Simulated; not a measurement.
H$_{2}$Si–SiH, doublet along the twist about Si1-Si2

Starting geometry (PBE0/def2-TZVP stationary point for this spin, not checked as a minimum):

```xyz
5

Si    0.0000    0.0235    1.0897
Si    0.0000   -0.0769   -1.1897
H     0.0000    1.2166    1.9857
H     0.0000   -1.1800    1.9697
H     0.0000    1.4507   -1.1705
```

From there one end is turned about the bond, all else rigid; atoms are numbered as listed. Energies are in kJ/mol, counted from the starting geometry at the same level.

Basis cc-pVDZ. Correlated methods freeze the noble-gas cores. Prefix R: restricted or restricted open-shell reference; prefix U: unrestricted.

Unrestricted rows (U) aren't spin-pure: their determinants' ⟨S²⟩ exceeds S(S+1) by up to 0.47, so they mix in states of higher spin. Coupled cluster chose its determinant by trial CCSD, here up to 0.07 eV above the lowest Hartree–Fock solution of its kind, and MP2 stands on that determinant too.

Full CI isn't at hand for all of this; UCCSDT(Q) serves as the reference, and is uncertain by about the last step of the cluster series. The frozen core follows each run's orbitals, which can shift R against U totals by a few meV.

| twist about Si1-Si2 (°) | UCCSDT(Q) | error RMP2 | error UMP2 | error UCCSD | error RCCSD(T) | error BCCD(T) | error RCCSDT |
| --- | --- | --- | --- | --- | --- | --- | --- |
| 0.0 | 0.0 | 0.0 | 0.0 | 0.0 | 0.0 | 0.0 | 0.0 |
| 15.4 | 1.1 | 1.0 | 6.4 | 0.6 | 0.2 | 0.2 | 0.0 |
| 32.7 | 6.4 | 3.8 | 10.2 | 1.9 | 0.7 | 0.7 | 0.2 |
| 47.9 | 16.4 | 6.6 | 14.2 | 3.4 | 1.2 | 1.2 | 0.3 |
| 57.5 | 25.8 | 8.3 | 17.4 | 4.5 | 1.5 | 1.5 | 0.4 |
| 73.4 | 46.5 | 6.8 | 25.1 | 7.6 | 1.6 | 2.2 | 0.7 |
| 90.0 | 65.4 | 6.2 | 19.2 | 8.5 | 2.1 | 2.4 | 0.9 |
| 120.0 | 28.4 | 9.3 | 18.3 | 4.9 | 1.7 | 1.6 | 0.5 |
| 150.0 | 5.7 | 3.8 | 10.2 | 1.7 | 0.7 | 0.7 | 0.1 |
| 180.0 | 1.4 | 0.1 | 0.1 | -0.2 | 0.0 | 0.0 | 0.0 |

Errors are those of relative energies. In total energy the starting point itself misses UCCSDT(Q) by: RMP2 133.5, UMP2 135.0, UCCSD 22.8, RCCSD(T) 4.9, BCCD(T) 4.8, RCCSDT 1.1 kJ/mol.

Spread of the error over the points with a reference, to 180.0 ° (largest less smallest): RCCSDT 0.9, RCCSD(T) 2.1, BCCD(T) 2.4, UCCSD 8.7, RMP2 9.3, UMP2 25.1 kJ/mol.

Run times: 178 timed runs behind this (inputs of 5 atoms) took 0.66 to 70 s of wall time each (median 2.2 s), on one thread of Intel Xeon Platinum 8488C. For example: PBE/cc-pVDZ (10 runs), 1.1 to 2.3 s each; PBE0/cc-pVDZ (10 runs), 1.5 to 3.4 s each; BCCD(T)/cc-pVDZ (9 runs), 1.9 to 5.5 s each; CCSD(T)/cc-pVDZ (20 runs), 1.6 to 14 s each; CCSDT(Q)/cc-pVDZ (20 runs), 24 to 70 s each. Launch command: `dft run in.yaml --threads 1 --pin off --events-out ev --progress --plain --max-ram 2393MiB`. The times give a sense of scale, and aren't a controlled comparison. The hosts were shared, so the times are rough. The program was a development build.
